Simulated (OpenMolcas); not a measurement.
# [SiH3]+ (SMILES [SiH3+]) at 3 levels

Aim: a comparison of 3 runs (HF/6-31G, B2PLYP/6-31G, UPBE/6-31G) of [SiH3]+. 

The results are computed with OpenMolcas 26.06.

1 further run of the same task is left out (set aside as unsound or not needed).

### Step 1. Starting point

[SiH3]+: 4 atoms, total charge +1, spin state singlet. SMILES: `[SiH3+]`. The Si1–H4 distance was set to 1.840 Å, away from the relaxed value.

Bond lengths: Si1–H2 1.472 Å, Si1–H3 1.472 Å. Angles: H2–Si1–H3 120.0°. A long bond or contact: Si1–H4 1.840 Å.

### Step 2. A single-point energy at HF/6-31G (run 1)

Contents of test.input:

```
&GATEWAY
 BasLib
 $CurrDir
 Coord
 4
 bohr
 Si     0.26856977    -0.37401270     0.52112221
 H      1.56662264     0.90230832     2.62438739
 H      0.04482619    -3.14661887     0.50241393
 H     -1.07430930     1.49609617    -2.08455689
 Basis
 6-31G
 Group
 NoSym

&SEWARD

&SCF
 Charge
 1
 Thresholds
 1e-10 1e-07 1e-07 1e-05
 PrOrbitals
 1 1
```

The basis set 6-31G is read from a file made from the Basis Set Exchange's data (not shown).

On the command line:

```bash
export MOLCAS_MEM=1860
pymolcas test.input > test.log
```

Log:

```text
--- Start Module: gateway ---
[...]
--- Stop Module: gateway /rc=_RC_ALL_IS_WELL_ ---
--- Start Module: seward ---
[...]
      Basis functions           19
--- Stop Module: seward /rc=_RC_ALL_IS_WELL_ ---
--- Start Module: scf ---
[...]
       Convergence after  11 Iterations
[...]
::    Total SCF energy                               -290.2545353129
[...]
      Total spin, S                                     0.0000000000
[...]
      Total electronic charge=   16.000000
      Total            charge=    1.000000
[...]
      Dipole Moment (debye):
      Origin of the operator (angstrom)=    0.1375   -0.1915    0.2668
                   X= -5.6285E-03               Y=  7.9172E-03               Z= -1.0923E-02           Total=  1.4617E-02
      Center of Charge (angstrom)
[...]
--- Stop Module: scf /rc=_RC_ALL_IS_WELL_ ---
[...]
```

Wall time 1.6 s (1 thread of Arm Neoverse V1, shared host); peak memory 0.37 GiB.

### Step 3. The energy at B2PLYP/6-31G (run 2)

Contents of test.inp:

```
&GATEWAY
BASLIB = $CurrDir
COORD
4
bohr
Si     0.26856977    -0.37401270     0.52112221
H      1.56662264     0.90230832     2.62438739
H      0.04482619    -3.14661887     0.50241393
H     -1.07430930     1.49609617    -2.08455689
BASIS = 6-31G
GROUP = NoSym
&SEWARD
GRIDINPUT
Grid=UltraFine
End of Grid
&SCF
CHARGE = 1
KSDFT = B2PLYP_SCF
THRESHOLDS = 1e-10 1e-07 1e-07 1e-05
PRORBITALS = 1 1
&MBPT2
FROZEN = 5
```

The basis set 6-31G is read from a file made from the Basis Set Exchange's data (not shown).

On the command line:

```bash
export MOLCAS_MEM=1860
pymolcas test.inp > test.log
```

Log:

```text
--- Start Module: gateway ---
[...]
--- Stop Module: gateway /rc=_RC_ALL_IS_WELL_ ---
[...]
      Basis functions           19
[...]
--- Start Module: scf ---
[...]
       Convergence after  11 Iterations
[...]
::    Total KS-DFT energy                            -290.6889523322
[...]
      Total spin, S                                     0.0000000000
[...]
      Total electronic charge=   16.000000
      Total            charge=    1.000000
[...]
      Dipole Moment (debye):
      Origin of the operator (angstrom)=    0.1375   -0.1915    0.2668
                   X= -1.2494E-02               Y=  1.7464E-02               Z= -2.4245E-02           Total=  3.2387E-02
      Center of Charge (angstrom)
[...]
--- Stop Module: scf /rc=_RC_ALL_IS_WELL_ ---
[...]
--- Start Module: mbpt2 ---
[...]
 ###    WARNING: MP2 implementation intended for RHF references only         ###
 ###############################################################################
MBPT2 WARNING: Reference function according to RunFile:KS-DFT
I'll assume you know what you're doing and continue
WARNING!
Default frozen orbitals as non valence orbitals is overwritten by user input.
Default values:   2
[...]
       Reference weight ( Cref**2 )         =        0.95325
::    Total MBPT2 energy                             -290.7551434256
[...]
      Total MBPT2 calculations                           0.02      0.04
--- Stop Module: mbpt2 /rc=_RC_ALL_IS_WELL_ ---
[...]
```

It took 3.9 s on 1 thread of Arm Neoverse V1, shared host; peak memory 0.37 GiB.

### Step 4. The energy at UPBE/6-31G (run 3)

Contents of test.inp:

```
* H3Si Kohn-Sham DFT
>>> EXPORT MOLCAS_PRINT=2

&gateway
 baslib=$CurrDir
 coord
 4
 bohr
 Si     0.26856977    -0.37401270     0.52112221
 H      1.56662264     0.90230832     2.62438739
 H      0.04482619    -3.14661887     0.50241393
 H     -1.07430930     1.49609617    -2.08455689
 basis=6-31G
 group=NoSym

&seward
 gridinput
 Grid=UltraFine
 End of Grid

&scf
 uhf
 charge=1
 ksdft=PBE
 thresholds=1e-10 1e-07 1e-07 1e-05
 scramble=0.25
 prorbitals=1 1
```

The basis set 6-31G is read from a file made from the Basis Set Exchange's data (not shown).

On the command line:

```bash
export MOLCAS_MEM=1860
pymolcas test.inp > test.log
```

Log:

```text
--- Start Module: gateway ---
[...]
--- Stop Module: gateway /rc=_RC_ALL_IS_WELL_ ---
--- Start Module: seward ---
[...]
      Basis functions           19
--- Stop Module: seward /rc=_RC_ALL_IS_WELL_ ---
--- Start Module: scf ---
[...]
       Convergence after  14 Iterations
[...]
::    Total KS-DFT energy                            -290.6992648569
[...]
      Total spin, S                                    -0.0000000000
[...]
      Total electronic charge=   16.000000
      Total            charge=    1.000000
[...]
      Dipole Moment (debye):
      Origin of the operator (angstrom)=    0.1375   -0.1915    0.2668
                   X= -1.0960E-02               Y=  1.5309E-02               Z= -2.1268E-02           Total=  2.8404E-02
      Center of Charge (angstrom)
[...]
--- Stop Module: scf /rc=_RC_ALL_IS_WELL_ ---
[...]
```

It took 5.7 s on 1 thread of Arm Neoverse V1, shared host; peak memory 0.37 GiB.

### Step 5. The series

| run | level | frozen core orbitals | integration grid | energy (Eh) | HOMO energy (eV) | LUMO energy (eV) | HOMO–LUMO gap (eV) | wall time |
| --- | --- | --- | --- | --- | --- | --- | --- | --- |
| 1 | HF/6-31G | – | – | -290.254535 | -19.29 | -6.84 | 12.45 | 1.6 s |
| 2 | B2PLYP/6-31G | 5 | UltraFine | -290.706824 | -17.61 | -9.03 | 8.58 | 3.9 s |
| 3 | UPBE/6-31G | – | UltraFine | -290.699265 | -15.43 | -11.36 | 4.06 | 5.7 s |

### Step 6. Summary of results

| quantity | value |
| --- | --- |
| run 3: total energy | -290.69926 Eh |
| run 3: HOMO energy | -15.43 eV |
| run 3: LUMO energy | -11.36 eV |
| run 3: HOMO–LUMO gap | 4.06 eV |

The HOMO–LUMO gap runs from 4.06 eV (UPBE/6-31G) to 12.45 eV (HF/6-31G). For B2PLYP the log adds the whole second-order term; the table takes 0.27 of it, as the functional is defined. Totals of different functionals can't be ranked against each other. All runs together took 11 s, the longest 5.7 s.
